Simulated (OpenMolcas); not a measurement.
# One shape, several levels: C3H3N (SMILES [H]/N=C\C#C)

Aim: a comparison of 5 runs (HF/STO-3G, HF/3-21G, TPSSh/STO-3G, PBE/cc-pVDZ, PBE0/def2-SVP) of C3H3N. 

Program for the calculation: OpenMolcas 26.06.

5 further runs of the same task are left out: 5 set aside as unsound or not needed.

**1. The molecule**

The species is C3H3N (7 atoms), meant as a singlet with charge 0. SMILES: `[H]/N=C\C#C`. The coordinates come from a GFN2-xTB relaxation.

Bond lengths: N2–C3 1.259 Å, C3–C4 1.422 Å, C4–C5 1.202 Å, H1–N2 1.020 Å, C3–H6 1.087 Å, C5–H7 1.050 Å. Angles: N2–C3–C4 126.8°, C3–C4–C5 175.8°, N2–C3–H6 117.4°, C4–C3–H6 115.8°, H1–N2–C3 115.0°, C4–C5–H7 178.0°.

**2. Energy and gradient at HF/STO-3G (run 1)**

Contents of test.input:

```
* C3H3N Hartree-Fock
>>> EXPORT MOLCAS_PRINT=2

&GATEWAY
  BasLib=$CurrDir
  Coord
  7
  angstrom
  H        0.044290      -1.954900       0.282230
  N        0.557780      -1.395890       0.963270
  C        0.516640      -0.152270       0.769110
  C       -0.160120       0.524450      -0.282190
  C       -0.749600       1.017120      -1.206490
  H        1.052150       0.481380       1.472140
  H       -1.261140       1.480120      -1.998070
  Basis=STO-3G
  Group=NoSym

&SEWARD

&SCF
  Thresholds=1e-10 1e-07 1e-07 1e-05
  PrOrbitals=1 2

&ALASKA
```

The basis set STO-3G is read from a file made from the Basis Set Exchange's data (not shown).

Launch:

```bash
$ export MOLCAS_MEM=1860
$ pymolcas test.input > test.log
```

Output:

```text
--- Start Module: gateway ---
[...]
--- Stop Module: gateway /rc=_RC_ALL_IS_WELL_ ---
[...]
      Basis functions           23
[...]
--- Start Module: scf ---
[...]
       Convergence after  14 Iterations
[...]
::    Total SCF energy                               -167.5483298505
[...]
      Total spin, S                                     0.0000000000
[...]
      Total electronic charge=   28.000000
      Total            charge=   -0.000000
[...]
      Dipole Moment (debye):
      Origin of the operator (angstrom)=    0.0552   -0.0541    0.0869
                   X= -9.2254E-01               Y=  8.2678E-01               Z= -1.4237E+00           Total=  1.8872E+00
      Quadrupole Moment (debye*angstrom):
[...]
 *              Molecular gradients               *
 **************************************************
  Irreducible representation: a
 ------------------------------------------------------------------------------------------
                              X                       Y                       Z
 ------------------------------------------------------------------------------------------
  H1                1.70615249492718E-02    5.56912421973621E-03    2.38906827184977E-02
  N2               -2.33719797144549E-02    2.61199134817200E-02   -3.64126905977020E-02
  C3               -1.20047125470306E-02   -1.22485749238925E-02   -1.64632540650431E-02
  C4                6.08482172775915E-02   -4.72990317339138E-02    9.58463863833492E-02
  C5               -4.84754477818630E-02    3.70121398148804E-02   -7.68405393572724E-02
  H6               -2.43574663777424E-03   -2.12991718347011E-03   -3.39442345420338E-03
  H7                8.37814445428076E-03   -7.02365367503832E-03    1.33738383723569E-02
 ------------------------------------------------------------------------------------------
[...]
```

Wall time 1.6 s (1 thread of Intel Xeon 6975P-C (Granite Rapids), shared host); peak memory 0.37 GiB.

**3. Energy and gradient at HF/3-21G (run 2)**

Contents of struct.xyz:

```xyz
7

H      0.044290    -1.954900     0.282230
N      0.557780    -1.395890     0.963270
C      0.516640    -0.152270     0.769110
C     -0.160120     0.524450    -0.282190
C     -0.749600     1.017120    -1.206490
H      1.052150     0.481380     1.472140
H     -1.261140     1.480120    -1.998070
```

Contents of job.input:

```
&gateway
  baslib = $CurrDir
  coord = struct.xyz
  basis = 3-21G
  group = NoSym

&seward

&scf
  thresholds = 1e-10 1e-07 1e-07 1e-05
  prorbitals = 1 1

&alaska
```

The basis set 3-21G is read from a file made from the Basis Set Exchange's data (not shown).

Launch:

```bash
$ export MOLCAS_MEM=1860
$ pymolcas job.input > job.log
```

Output:

```text
--- Start Module: gateway ---
[...]
--- Stop Module: gateway /rc=_RC_ALL_IS_WELL_ ---
[...]
      Basis functions           42
[...]
--- Start Module: scf ---
[...]
       Convergence after  15 Iterations
[...]
::    Total SCF energy                               -168.7501350005
[...]
      Total spin, S                                     0.0000000000
[...]
      Total electronic charge=   28.000000
      Total            charge=   -0.000000
[...]
      Dipole Moment (debye):
      Origin of the operator (angstrom)=    0.0552   -0.0541    0.0869
                   X= -1.1528E+00               Y=  1.1299E+00               Z= -1.7945E+00           Total=  2.4137E+00
      Quadrupole Moment (debye*angstrom):
[...]
 *              Molecular gradients               *
 **************************************************
  Irreducible representation: a
 ------------------------------------------------------------------------------------------
                              X                       Y                       Z
 ------------------------------------------------------------------------------------------
  H1               -1.82002145274041E-03   -2.17478122663994E-03   -2.52137074194958E-03
  N2                2.50011170576414E-03    4.90157030725591E-03    3.24349400569535E-03
  C3               -1.23842108239497E-02   -3.39077118660391E-03   -1.80850327093885E-02
  C4                2.17980443208567E-02   -1.32705415906536E-02    3.52956489713261E-02
  C5               -1.54292116774766E-02    9.27169544738149E-03   -2.55847690209521E-02
  H6                4.83008205891444E-03    4.57581414414454E-03    6.35646612637109E-03
  H7                5.05205868622349E-04    8.70141051809714E-05    1.29556336889713E-03
 ------------------------------------------------------------------------------------------
[...]
```

It took 1.9 s on 1 thread of Intel Xeon 6975P-C (Granite Rapids), shared host; peak memory 0.38 GiB.

Runs 3 to 4 aren't shown in full; the table further down has their settings and results.

**4. Energy and forces at PBE0/def2-SVP (run 5)**

struct.xyz is that of step 3.

Contents of run.inp:

```
* C3H3N Kohn-Sham DFT
&GATEWAY
BASLIB = $CurrDir
COORD = struct.xyz
BASIS = def2-SVP
GROUP = NoSym
&SEWARD
GRIDINPUT
Grid=UltraFine
End of Grid
&SCF
KSDFT = PBE0
THRESHOLDS = 1e-10 1e-07 1e-07 1e-05
PRORBITALS = 1
&ALASKA
```

The basis set def2-SVP is read from a file made from the Basis Set Exchange's data (not shown).

Launch:

```bash
$ export MOLCAS_MEM=1860
$ pymolcas run.inp > run.log
```

Output:

```text
--- Start Module: gateway ---
[...]
--- Stop Module: gateway /rc=_RC_ALL_IS_WELL_ ---
[...]
      Basis functions           71
[...]
--- Start Module: scf ---
[...]
       Convergence after  14 Iterations
[...]
::    Total KS-DFT energy                            -170.4378911044
[...]
      Total spin, S                                     0.0000000000
[...]
      Total electronic charge=   28.000000
      Total            charge=   -0.000000
[...]
      Dipole Moment (debye):
      Origin of the operator (angstrom)=    0.0552   -0.0541    0.0869
                   X= -9.8595E-01               Y=  1.0293E+00               Z= -1.5406E+00           Total=  2.0988E+00
      Quadrupole Moment (debye*angstrom):
[...]
 *              Molecular gradients               *
 **************************************************
  Irreducible representation: a
 ------------------------------------------------------------------------------------------
                              X                       Y                       Z
 ------------------------------------------------------------------------------------------
  H1                3.76863632402236E-03   -3.94332424548294E-03    5.75994470725449E-03
  N2               -6.74074825006166E-03    1.98026712508454E-02   -1.17743579324454E-02
  C3                8.09328593071257E-04   -5.14218445824977E-03    1.43142107479088E-03
  C4               -4.34446939696365E-03    8.95901535119592E-03   -6.53686963528344E-03
  C5                1.65514550261747E-03   -4.00665154806035E-03    2.11521868239650E-03
  H6               -5.30703506212671E-03   -6.80360995271156E-03   -7.01232303640165E-03
  H7                1.01591422894507E-02   -8.86591639751555E-03    1.60169661397305E-02
 ------------------------------------------------------------------------------------------
[...]
```

Wall time 18 s (1 thread of Intel Xeon 6975P-C (Granite Rapids), shared host); peak memory 0.42 GiB.

**5. Overview of the runs**

```
run          level  integration grid  energy (Eh)  dipole moment (D)  HOMO energy (eV)  LUMO energy (eV)  wall time
  1      HF/STO-3G                 –  -167.548330               1.89             -8.86              6.37      1.6 s
  2       HF/3-21G                 –  -168.750135               2.41            -10.62              3.02      1.9 s
  3   TPSSh/STO-3G         UltraFine  -168.635680               1.79             -4.64              0.78       11 s
  4    PBE/cc-pVDZ         UltraFine  -170.565822               1.87             -6.12             -2.23       25 s
  5  PBE0/def2-SVP         UltraFine  -170.437891               2.10             -7.80             -1.35       18 s
```

**6. Summary of results**

```
                       quantity          value
            run 5: total energy  -170.43789 Eh
           run 5: dipole moment         2.10 D
             run 5: HOMO energy       -7.80 eV
             run 5: LUMO energy       -1.35 eV
           run 5: HOMO–LUMO gap        6.45 eV
run 5: largest force on an atom     1.234 eV/Å
```

**Reading.** The dipole moment (its size) runs from 1.79 D (TPSSh/STO-3G) to 2.41 D (HF/3-21G). The two ends differ in method and basis. The HOMO–LUMO gap runs from 3.89 eV (PBE/cc-pVDZ) to 15.23 eV (HF/STO-3G). Totals of different functionals can't be ranked against each other. In runs 1, 3 the basis is minimal, so the values are rough. All runs together took 58 s, the longest 25 s.
